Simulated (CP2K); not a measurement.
# PBE/DZVP-MOLOPT-SR-GTH (core potential) run of C2H3NO (SMILES C=CN=O)

What is the energy change on altering one bond length of C2H3NO at PBE/DZVP-MOLOPT-SR-GTH (core potential)? 

The calculation is run with CP2K 2026.2.

1 further run of the same task is left out (set aside as unsound or not needed).

## Step 1: Starting point

The species is C2H3NO (7 atoms), meant as a singlet with charge 0. As SMILES, `C=CN=O`. The coordinates come from a PBE0-D4/def2-TZVP relaxation. This is one conformer, not always the lowest.

Bond lengths: C1–C2 1.328 Å, C2–N3 1.420 Å, N3–O4 1.204 Å, C1–H5 1.082 Å, C1–H6 1.084 Å, C2–H7 1.088 Å. Angles: C1–C2–N3 116.9°, C2–N3–O4 113.9°, C1–C2–H7 125.8°, N3–C2–H7 117.3°, C2–C1–H5 122.0°, C2–C1–H6 119.3°, H5–C1–H6 118.6°.

## Step 2: A single-point energy at PBE/DZVP-MOLOPT-SR-GTH (core potential)

gas.inp

```
&GLOBAL
    PROJECT gas
    RUN_TYPE ENERGY
    PRINT_LEVEL MEDIUM
&END GLOBAL

&FORCE_EVAL
    METHOD Quickstep
    &DFT
        BASIS_SET_FILE_NAME BASIS_MOLOPT
        POTENTIAL_FILE_NAME GTH_POTENTIALS
        CHARGE 0
        MULTIPLICITY 1
        &QS
            METHOD GPW
            EPS_DEFAULT 1.0E-10
        &END QS
        &MGRID
            CUTOFF 400
            REL_CUTOFF 50
            NGRIDS 4
        &END MGRID
        &POISSON
            PERIODIC NONE
            POISSON_SOLVER MULTIPOLE
        &END POISSON
        &SCF
            SCF_GUESS ATOMIC
            EPS_SCF 1.0E-06
            MAX_SCF 80
            ADDED_MOS 5
            &DIAGONALIZATION
                ALGORITHM STANDARD
            &END DIAGONALIZATION
            &MIXING
                METHOD DIRECT_P_MIXING
                ALPHA 0.4
            &END MIXING
        &END SCF
        &XC
            &XC_FUNCTIONAL PBE
            &END XC_FUNCTIONAL
        &END XC
        &PRINT
            &MOMENTS
                PERIODIC F
                REFERENCE COM
                MAX_MOMENT 1
            &END MOMENTS
            &MO ON
                ENERGIES T
                OCCUPATION_NUMBERS T
                NDIGITS 6
                &EACH
                    QS_SCF 0
                &END EACH
                ADD_LAST NUMERIC
            &END MO
            &HIRSHFELD OFF
            &END HIRSHFELD
        &END PRINT
    &END DFT
    &SUBSYS
        &CELL
            ABC [angstrom] 7.8 11.3 9.8
            PERIODIC NONE
        &END CELL
        &COORD
            C      3.987655     6.806620     4.535690
            C      3.810455     5.705450     5.257280
            N      4.042475     4.465470     4.605600
            O      3.866035     3.504880     5.309770
            H      3.834005     7.795120     4.949160
            H      4.295795     6.718940     3.499680
            H      3.504205     5.670510     6.300320
        &END COORD
        &KIND C
            BASIS_SET DZVP-MOLOPT-SR-GTH-q4
            POTENTIAL GTH-PBE-q4
        &END KIND
        &KIND N
            BASIS_SET DZVP-MOLOPT-SR-GTH-q5
            POTENTIAL GTH-PBE-q5
        &END KIND
        &KIND O
            BASIS_SET DZVP-MOLOPT-SR-GTH-q6
            POTENTIAL GTH-PBE-q6
        &END KIND
        &KIND H
            BASIS_SET DZVP-MOLOPT-SR-GTH-q1
            POTENTIAL GTH-PBE-q1
        &END KIND
    &END SUBSYS
&END FORCE_EVAL
```

The run is started by

```bash
$ OMP_NUM_THREADS=1 cp2k.psmp gas.inp > gas.out
```

The log of the run:

```text
CP2K| version string:                                       CP2K version 2026.2
[...]
 GLOBAL| Method name                                                        CP2K
[...]
 GLOBAL| Run type                                                         ENERGY
[...]
 DFT| Spin restricted Kohn-Sham (RKS) calculation                            RKS
 DFT| Multiplicity                                                             1
[...]
 DFT| Charge                                                                   0
[...]
 FUNCTIONAL| PBE:
 QS| Method:                                                                 GPW
[...]
 QS| Density cutoff [a.u.]:                                                200.0
[...]
 QS| Relative density cutoff [a.u.]:                                        25.0
[...]
                             - Atoms:                                          7
[...]
                             - Spherical basis functions:                     67
[...]
 Number of electrons:                                                         22
[...]
     1 P_Mix/Diag. 0.40E+00    1.0     0.88416727       -38.5312735242 -3.85E+01
[...]
    18 DIIS/Diag.  0.26E-06    1.0     0.00000022       -39.0123486579 -5.09E-12
  *** SCF run converged in    18 steps ***
[...]
  Overlap energy of the core charge distribution:               0.00000210611089
  Self energy of the core charge distribution:                -97.27826364888287
  Core Hamiltonian energy:                                     28.81498219392967
  Hartree energy:                                              39.93252740118083
  Exchange-correlation energy:                                -10.48159671019071
  Total energy:                                               -39.01234865785220
[...]
                     Mulliken Population Analysis
 #  Atom  Element  Kind  Atomic population                           Net charge
       1     C        1          4.053594                             -0.053594
       2     C        1          3.965827                              0.034173
       3     N        2          5.109193                             -0.109193
       4     O        3          6.081913                             -0.081913
       5     H        4          0.931198                              0.068802
       6     H        4          0.929747                              0.070253
       7     H        4          0.928528                              0.071472
 # Total charge                             22.000000                 -0.000000
[...]
  Dipole moment [Debye]
    X= -0.2088466E+00 Y=  0.3145474E+01 Z=  0.3561192E+00  Total=      3.1724508
 ENERGY| Total FORCE_EVAL ( QS ) energy [hartree]            -39.012348657852201
[...]
```

It took 20 s on 1 thread of Arm Neoverse V1, shared host; peak memory 0.67 GiB.

## Step 3: The distorted shape

calc.inp

```
&GLOBAL
   PROJECT_NAME calc
   RUN_TYPE ENERGY
   PRINT_LEVEL MEDIUM
&END GLOBAL
&FORCE_EVAL
   METHOD Quickstep
   &DFT
      BASIS_SET_FILE_NAME BASIS_MOLOPT
      POTENTIAL_FILE_NAME GTH_POTENTIALS
      CHARGE 0
      MULTIPLICITY 1
      # Quickstep
      &QS
         METHOD GPW
         EPS_DEFAULT 1.0E-10
      &END QS
      # plane-wave cutoff in Ry
      &MGRID
         CUTOFF 400
         REL_CUTOFF 50
         NGRIDS 4
      &END MGRID
      &POISSON
         PERIODIC NONE
         POISSON_SOLVER MULTIPOLE
      &END POISSON
      # self-consistent field
      &SCF
         SCF_GUESS ATOMIC
         EPS_SCF 1.0E-06
         MAX_SCF 150
         ADDED_MOS 5
         &DIAGONALIZATION
            ALGORITHM STANDARD
         &END DIAGONALIZATION
         &MIXING
            METHOD BROYDEN_MIXING
            ALPHA 0.2
            NBUFFER 4
         &END MIXING
      &END SCF
      # exchange and correlation
      &XC
         &XC_FUNCTIONAL PBE
         &END XC_FUNCTIONAL
      &END XC
      # extra output
      &PRINT
         &MOMENTS
            PERIODIC F
            REFERENCE COM
            MAX_MOMENT 1
         &END MOMENTS
         &MO ON
            ENERGIES T
            OCCUPATION_NUMBERS T
            NDIGITS 6
            &EACH
               QS_SCF 0
            &END EACH
            ADD_LAST NUMERIC
         &END MO
         &HIRSHFELD OFF
         &END HIRSHFELD
      &END PRINT
   &END DFT
   # structure
   &SUBSYS
      &CELL
         ABC [angstrom] 7.8 11.8 9.8
         PERIODIC NONE
      &END CELL
      &COORD
         C      0.158679     0.502777    -0.593555
         C     -0.018521    -0.598393     0.128035
         N      0.213499    -1.838373    -0.523645
         O      0.037059    -2.798963     0.180525
         H     -0.071800     1.985550     0.026660
         H      0.466819     0.415097    -1.629565
         H     -0.324771    -0.633333     1.171075
      &END COORD
      &TOPOLOGY
         &CENTER_COORDINATES
         &END CENTER_COORDINATES
      &END TOPOLOGY
      &KIND C
         BASIS_SET DZVP-MOLOPT-SR-GTH-q4
         POTENTIAL GTH-PBE-q4
      &END KIND
      &KIND N
         BASIS_SET DZVP-MOLOPT-SR-GTH-q5
         POTENTIAL GTH-PBE-q5
      &END KIND
      &KIND O
         BASIS_SET DZVP-MOLOPT-SR-GTH-q6
         POTENTIAL GTH-PBE-q6
      &END KIND
      &KIND H
         BASIS_SET DZVP-MOLOPT-SR-GTH-q1
         POTENTIAL GTH-PBE-q1
      &END KIND
   &END SUBSYS
&END FORCE_EVAL
```

The run is started by

```bash
$ OMP_NUM_THREADS=1 cp2k.psmp -i calc.inp -o calc.out
```

The log of the run:

```text
CP2K| version string:                                       CP2K version 2026.2
[...]
 GLOBAL| Method name                                                        CP2K
[...]
 GLOBAL| Run type                                                         ENERGY
[...]
 DFT| Spin restricted Kohn-Sham (RKS) calculation                            RKS
 DFT| Multiplicity                                                             1
[...]
 DFT| Charge                                                                   0
[...]
 FUNCTIONAL| PBE:
 QS| Method:                                                                 GPW
[...]
 QS| Density cutoff [a.u.]:                                                200.0
[...]
 QS| Relative density cutoff [a.u.]:                                        25.0
[...]
                             - Atoms:                                          7
[...]
                             - Spherical basis functions:                     67
[...]
 Number of electrons:                                                         22
[...]
     1 NoMix/Diag. 0.20E+00    1.1     0.88607812       -38.4420542529 -3.84E+01
[...]
    27 Broy./Diag. 0.20E+00    1.2     0.00000086       -38.9313670227 -6.08E-06
  *** SCF run converged in    27 steps ***
[...]
  Overlap energy of the core charge distribution:               0.00000172265810
  Self energy of the core charge distribution:                -97.27826364888287
  Core Hamiltonian energy:                                     28.54016914407893
  Hartree energy:                                              40.17493391015603
  Exchange-correlation energy:                                -10.36820815068609
  Total energy:                                               -38.93136702267590
[...]
                     Mulliken Population Analysis
 #  Atom  Element  Kind  Atomic population                           Net charge
       1     C        1          4.132256                             -0.132256
       2     C        1          4.018273                             -0.018273
       3     N        2          5.107872                             -0.107872
       4     O        3          6.082131                             -0.082131
       5     H        4          0.795313                              0.204687
       6     H        4          0.934289                              0.065711
       7     H        4          0.929867                              0.070133
 # Total charge                             22.000000                 -0.000000
[...]
  Dipole moment [Debye]
    X= -0.2430988E+00 Y=  0.3389907E+01 Z=  0.4443081E+00  Total=      3.4275323
 ENERGY| Total FORCE_EVAL ( QS ) energy [hartree]            -38.931367022675900
[...]
```

It took 33 s on 1 thread of Arm Neoverse V1, shared host; peak memory 1 GiB.

## Step 4: What came out

Level: PBE/DZVP-MOLOPT-SR-GTH (core potential).

```
                                                         quantity         value
                                        first shape: total energy  -39.01235 Eh
                                       first shape: dipole moment        3.17 D
                                         first shape: HOMO energy      -4.78 eV
                                         first shape: LUMO energy      -3.76 eV
                                       first shape: HOMO–LUMO gap       1.02 eV
                                    distorted shape: total energy  -38.93137 Eh
                                   distorted shape: dipole moment        3.43 D
                                     distorted shape: HOMO energy      -4.76 eV
                                     distorted shape: LUMO energy      -3.68 eV
                                   distorted shape: HOMO–LUMO gap       1.08 eV
energy change with the C1–H5 bond stretched from 1.082 to 1.624 Å      2.204 eV
```

One bond (distorted shape) is far stretched, which a spin-restricted single reference describes badly; a broken-symmetry solution may lie lower. With the C1–H5 bond stretched from 1.082 to 1.624 Å the energy rises by 2.20 eV (51 kcal/mol). The first shape isn't relaxed at this level, so the change isn't measured from a minimum. A restricted reference can't describe the breaking bond well at this length.
